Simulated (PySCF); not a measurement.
PySCF was given this input, a closed-shell singlet run of CS2 at the bent geometry of its triplet state (ground-state CS2 is linear and has no dipole moment):
```python
from pyscf import gto, scf, dft

mol = gto.Mole()
mol.atom = '''
    S    -1.458793    0.087197    0.139066
    C    -0.017193   -0.124188   -0.584844
    S     1.465240   -0.040627    0.080250
'''
mol.basis = '6-31g'
mol.charge = 0
mol.spin = 0
mol.verbose = 4
mol.build()

mf = dft.RKS(mol)
mf.xc = 'm062x'
mf.kernel()
```

Question: Estimate the HOMO energy that M062X/6-31G in PySCF returns for this input.

Answer: -8.47 eV

Question: Predict the Mulliken (on the basis functions themselves) charges in atom order from M062X/6-31G.

Answer: S1 0.21, C2 -0.41, S3 0.21

Question: What is the computed dipole moment (M062X/6-31G)?

Answer: 0.39 D

Question: Estimate the HOMO-LUMO gap that M062X/6-31G returns for this input.

Answer: 5.28 eV
